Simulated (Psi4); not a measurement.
# C3H2N (SMILES [H]/[C]=C\C#N) at UHF/def2-SV(P) (density fitting)

Aim: the electrostatic solvation energy at fixed shape (ddCOSMO, toluene) of C3H2N at UHF/def2-SV(P) (density fitting), from 2 runs. 

The calculation is run with Psi4 1.11.

3 further runs of the same task are left out: 1 that didn't finish, 2 set aside as unsound or not needed.

## Step 1: The molecule

C3H2N: 6 atoms, total charge 0, spin state doublet. As SMILES, `[H]/[C]=C\C#N`. Geometry: relaxed at GFN2-xTB.

Bond lengths: C1–C2 1.300 Å, C2–C3 1.423 Å, C3–N4 1.145 Å, C1–H5 1.065 Å, C2–H6 1.085 Å. Angles: C1–C2–C3 122.0°, C2–C3–N4 178.5°, C1–C2–H6 123.5°, C3–C2–H6 114.5°, C2–C1–H5 138.2°.

## Step 2: The charge distribution at UHF/def2-SV(P) (density fitting)

job.json

```json
{
 "schema_name": "qcschema_input",
 "schema_version": 1,
 "molecule": {
  "schema_name": "qcschema_molecule",
  "schema_version": 2,
  "symbols": ["C", "C", "C", "N", "H", "H"],
  "geometry": [-1.9540335, 1.04307213, -1.05049875, -0.23360794, 0.74466548, 0.67742902, 1.64432629, -1.17098769, 0.50215692, 3.13214546, -2.7303141, 0.31437484, -2.48633156, 0.19930941, -2.79894895, -0.10249874, 1.91427367, 2.35548692],
  "molecular_charge": 0,
  "molecular_multiplicity": 2,
  "fix_symmetry": "c1",
  "fix_com": true,
  "fix_orientation": true
 },
 "driver": "energy",
 "model": {
  "method": "scf",
  "basis": "def2-SV(P)"
 },
 "keywords": {
  "reference": "uhf",
  "scf_type": "disk_df",
  "scf_properties": ["MBIS_CHARGES", "NO_OCCUPATIONS", "MAYER_INDICES", "WIBERG_LOWDIN_INDICES"]
 }
}
```

Started as:

```console
psi4 --qcschema job.json -n 1 --memory 1600MB
```

stdout:

```text
[...]
  Running in c1 symmetry.
[...]
  Nuclear repulsion =   84.373554910344112
[...]
  Multiplicity = 2
[...]
  Nalpha       = 14
  Nbeta        = 13
[...]
    Number of basis functions: 60
[...]
   @DF-UHF iter   1:  -168.87722965876952   -1.00811e+00   6.35138e-03 DIIS/ADIIS
[...]
   @DF-UHF iter  19:  -168.98530569711113   -3.33032e-08   7.15353e-07 DIIS
[...]
   @S^2 Observed:                1.094581033E+00
[...]
    Orbital Energies [Eh]
    ---------------------
    Alpha Occupied:
       1A    -15.573709     2A    -11.304668     3A    -11.293086
       4A    -11.287440     5A     -1.217881     6A     -1.108311
       7A     -0.885572     8A     -0.743733     9A     -0.675495
      10A     -0.557900    11A     -0.529096    12A     -0.483614
      13A     -0.457978    14A     -0.430741
    Alpha Virtual:
      15A      0.092811    16A      0.187165    17A      0.196906
      18A      0.228844    19A      0.307878    20A      0.313590
      21A      0.412878    22A      0.446539    23A      0.554576
      24A      0.628359    25A      0.631759    26A      0.717341
[...]
  @DF-UHF Final Energy:  -168.98530569711113
   => Energetics <=
    Nuclear Repulsion Energy =             84.3735549103441116
    One-Electron Energy =                -394.1742868176770571
    Two-Electron Energy =                 140.8154262102218013
    Total Energy =                       -168.9853056971111300
  UHF NO Occupations:
  HONO-2 :   12  A 1.9794887
  HONO-1 :   13  A 1.8528614
[...]
 Multipole Moments:
 ------------------------------------------------------------------------------------
     Multipole            Electronic (a.u.)      Nuclear  (a.u.)        Total (a.u.)
 ------------------------------------------------------------------------------------
 L = 1.  Multiply by 2.5417464519 to convert [e a0] to [Debye]
 Dipole X            :        -17.0523093           16.0762970           -0.9760123
 Dipole Y            :         14.1703628          -13.2981161            0.8722467
 Dipole Z            :         -2.6022661            2.5316850           -0.0705811
 Magnitude           :                                                    1.3108760
[...]
```

The result, in JSON:

```text
{
 "driver": "energy",
 "model": {
  "method": "scf",
  "basis": "def2-SV(P)"
 },
 "success": true,
 "return_result": -168.98530569711113,
 "properties": {
  "calcinfo_nbasis": 60,
  "calcinfo_nmo": 60,
  "calcinfo_nalpha": 14,
  "calcinfo_nbeta": 13,
  "calcinfo_natom": 6,
  "nuclear_repulsion_energy": 84.37355491034411,
  "return_energy": -168.98530569711113,
  "scf_one_electron_energy": -394.17428681767706,
  "scf_two_electron_energy": 140.8154262102218,
  "scf_dipole_moment": [-0.9760122510264999, 0.8722466570075529, -0.07058109298205295],
  "scf_total_energy": -168.98530569711113,
  "scf_iterations": 19
 }
}
```

Run time: 4.5 s. Hardware: 1 thread of INTEL XEON PLATINUM 8581C at 2.30GHz (Emerald Rapids), shared host; peak memory 0.23 GiB.

Atomic charges (e):

```
atom    MBIS
  C1  -0.078
  C2  -0.214
  C3  +0.408
  N4  -0.458
  H5  +0.169
  H6  +0.172
```

## Step 3: The charge distribution at UHF/def2-SV(P) (density fitting, ddCOSMO toluene)

c3h2n.py

```python
import psi4

psi4.set_memory('1600 MB')
psi4.set_num_threads(1)
psi4.set_output_file('output.dat', False)

m = psi4.geometry("""
0 2
C     -1.034030     0.551970    -0.555900
C     -0.123620     0.394060     0.358480
C      0.870140    -0.619660     0.265730
N      1.657460    -1.444820     0.166360
H     -1.315710     0.105470    -1.481140
H     -0.054240     1.012990     1.246470
units angstrom
symmetry c1
no_reorient
no_com
""")

psi4.set_options({
    'basis': 'def2-SV(P)',
    'reference': 'uhf',
    'scf_type': 'disk_df',
    'ddx': True,
    'ddx_model': 'cosmo',
    'ddx_solvent': 'toluene',
    'ddx_radii_set': 'uff',
})

e_tot, wfn = psi4.energy("hf", return_wfn=True)
psi4.oeprop(wfn, "MBIS_CHARGES", "NO_OCCUPATIONS", "MAYER_INDICES", "WIBERG_LOWDIN_INDICES", title="HF")
print(f'total energy {e_tot:.8f} hartree = {e_tot * 27.211386:.5f} eV')
```

Started as:

```console
python c3h2n.py
```

output.dat:

```text
[...]
  Running in c1 symmetry.
[...]
  Nuclear repulsion =   84.373554820411798
[...]
  Multiplicity = 2
[...]
  Nalpha       = 14
  Nbeta        = 13
[...]
    Number of basis functions: 60
[...]
   @DF-UHF iter   1:  -168.88806818811102   -1.01893e+00   6.14960e-03 ADIIS/DIIS
[...]
   @DF-UHF iter  19:  -168.98937814501176   -1.37164e-08   4.52440e-07 DIIS
[...]
   @S^2 Observed:                1.078815218E+00
[...]
    Orbital Energies [Eh]
    ---------------------
    Alpha Occupied:
       1A    -15.575972     2A    -11.298791     3A    -11.297851
       4A    -11.281453     5A     -1.221312     6A     -1.103857
       7A     -0.881042     8A     -0.737907     9A     -0.668645
      10A     -0.564736    11A     -0.528567    12A     -0.485423
      13A     -0.453524    14A     -0.428419
    Alpha Virtual:
      15A      0.094952    16A      0.193530    17A      0.209435
      18A      0.231753    19A      0.310719    20A      0.312195
      21A      0.418436    22A      0.452740    23A      0.561235
      24A      0.633077    25A      0.638261    26A      0.719013
[...]
  @DF-UHF Final Energy:  -168.98937814501176
   => Energetics <=
    Nuclear Repulsion Energy =             84.3735548204117976
    One-Electron Energy =                -394.1816660224365023
    Two-Electron Energy =                 140.8232055710134034
    DD Solvation Energy =                 -0.0044725140004648
    Total Energy =                       -168.9893781450117558
  UHF NO Occupations:
  HONO-2 :   12  A 1.9814301
[...]
 Multipole Moments:
 ------------------------------------------------------------------------------------
     Multipole            Electronic (a.u.)      Nuclear  (a.u.)        Total (a.u.)
 ------------------------------------------------------------------------------------
 L = 1.  Multiply by 2.5417464519 to convert [e a0] to [Debye]
 Dipole X            :        -17.1732707           16.0762970           -1.0969737
 Dipole Y            :         14.2774183          -13.2981161            0.9793022
 Dipole Z            :         -2.6124422            2.5316850           -0.0807573
 Magnitude           :                                                    1.4727205
[...]
```

The script printed:

```text
total energy -168.98937815 hartree = -4598.43520 eV
```

It took 8.1 s on 1 thread of INTEL XEON PLATINUM 8581C at 2.30GHz (Emerald Rapids), shared host; peak memory 0.25 GiB.

Atomic charges (e):

```
atom    MBIS
  C1  -0.069
  C2  -0.229
  C3  +0.448
  N4  -0.508
  H5  +0.175
  H6  +0.182
```

## Step 4: Outcome

At UHF/def2-SV(P) (density fitting):

| quantity | value |
| --- | --- |
| gas phase: total energy | -168.98531 Eh |
| gas phase: dipole moment | 3.33 D |
| gas phase: HOMO energy (highest over α and β) | -11.67 eV |
| gas phase: LUMO energy (lowest over α and β) | 2.38 eV |
| gas phase: ⟨S²⟩ | 1.095 |
| ddCOSMO, toluene: total energy | -168.98938 Eh |
| ddCOSMO, toluene: dipole moment | 3.74 D |
| ddCOSMO, toluene: HOMO energy (highest over α and β) | -11.58 eV |
| ddCOSMO, toluene: LUMO energy (lowest over α and β) | 2.55 eV |
| ddCOSMO, toluene: solvent term in the energy | -11.7 kJ/mol |
| ddCOSMO, toluene: ⟨S²⟩ | 1.079 |
| energy change from gas to solvent at fixed shape | -0.111 eV |

The solvent model (ddCOSMO, toluene) lowers the energy by 0.11 eV (−10.7 kJ/mol) at the same shape. It holds the electrostatic part alone, without cavity or dispersion terms. ⟨S²⟩ (gas phase) is 1.09 where a pure doublet has 0.75: the reference is spin-contaminated. ⟨S²⟩ (ddCOSMO, toluene) is 1.08 where a pure doublet has 0.75: the reference is spin-contaminated.
